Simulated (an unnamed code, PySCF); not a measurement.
Molecule: C$_{4}$H$_{8}$O, net charge 0, singlet state. 
Coordinates optimised at B3LYP-D3(BJ)/def2-TZVP (unnamed code):
```xyz
13

C     -2.2944    -0.2512    -0.0681
C     -0.8848     0.3219    -0.1779
C      0.1826    -0.6725     0.2562
C      1.5963    -0.1668     0.1711
O      1.9164     0.9312    -0.2043
H     -2.4117    -1.1390    -0.6944
H     -3.0416     0.4783    -0.3841
H     -2.5264    -0.5400     0.9600
H     -0.7969     1.2255     0.4291
H     -0.6836     0.6339    -1.2050
H      0.0238    -1.0043     1.2911
H      0.1368    -1.5945    -0.3389
H      2.3708    -0.8981     0.4895
```

PBE beside other levels, property by property. Valence correlation only, unless marked. Open shells are spin-unrestricted. Spin-orbit coupling is left out. No relativistic terms. CBS(X,Y): correlation extrapolated as X^-3; Hartree-Fock from the larger set. [CCSD(T)-MP2]/basis is that difference in the basis named. Rows marked 298 K are enthalpies with B3LYP-D3(BJ) harmonic zero-point and thermal terms. Enthalpies of formation rest on the atoms' values in the G2/97 table (older ones for B and Si), with no core term in the frozen-core levels. Frequencies are from the unnamed code or PySCF. The coupled-cluster column (unnamed code) is a level with limits of its own: RI-MP2/CBS(cc-pVTZ,cc-pVQZ)+[CCSD(T)-MP2]/cc-pVTZ.

```csv
property,PBE/def2-TZVPD (unnamed code),SVWN5/def2-TZVPD (unnamed code),r2SCAN/def2-TZVPD (unnamed code),r2SCAN-D4/def2-TZVPD (unnamed code + dftd4),coupled cluster,measured
"C-H bond dissociation enthalpy, 298 K, to [CH2]CCC=O + H atom (kcal/mol)",97.1,109.0,95.5,95.6,102.1,-
"C-C bond dissociation enthalpy, 298 K, to [CH3] (CH3) + [CH2]CC=O (kcal/mol)",86.5,105.2,80.1,80.5,90.0,-
"proton affinity at O, enthalpy at 298 K, to CCCC=[OH+] (kcal/mol)",190.0,186.0,191.3,191.2,188.7,-
"C-H bond dissociation enthalpy, 298 K, to C[CH]CC=O + H atom (kcal/mol)",92.8,104.0,91.9,92.0,99.5,-
enthalpy of formation at 298 K by atomisation (kcal/mol),-72.9,-228.6,-49.5,-50.7,-48.7,-48.9
"C-H bond dissociation enthalpy, 298 K, to CCC[C]=O + H atom (kcal/mol)",84.5,95.5,84.9,85.0,89.9,-
"C-C bond dissociation enthalpy, 298 K, to [CH2]CC + [CH]=O (kcal/mol)",80.7,98.5,77.6,78.1,85.0,-
```

Measured values: CRC Handbook, as tabulated in the package chemicals; they hold spin-orbit effects, and any other conformers, which all levels lack, and core correlation, which the frozen-core levels lack. This is an older compilation, not checked against later work.

As the rows show:
- C-H bond dissociation enthalpy, 298 K, to [CH2]CCC=O + H atom: PBE lies 5.0 kcal/mol below coupled cluster.
- C-C bond dissociation enthalpy, 298 K, to [CH3] (CH3) + [CH2]CC=O: PBE lies 3.5 kcal/mol below coupled cluster.
- proton affinity at O, enthalpy at 298 K, to CCCC=[OH+]: PBE lies 1.3 kcal/mol above coupled cluster.
- C-H bond dissociation enthalpy, 298 K, to C[CH]CC=O + H atom: PBE lies 6.7 kcal/mol below coupled cluster.
- enthalpy of formation at 298 K by atomisation: PBE lies 24.0 kcal/mol below the measured value.
- C-H bond dissociation enthalpy, 298 K, to CCC[C]=O + H atom: PBE lies 5.4 kcal/mol below coupled cluster.
- C-C bond dissociation enthalpy, 298 K, to [CH2]CC + [CH]=O: PBE lies 4.3 kcal/mol below coupled cluster.
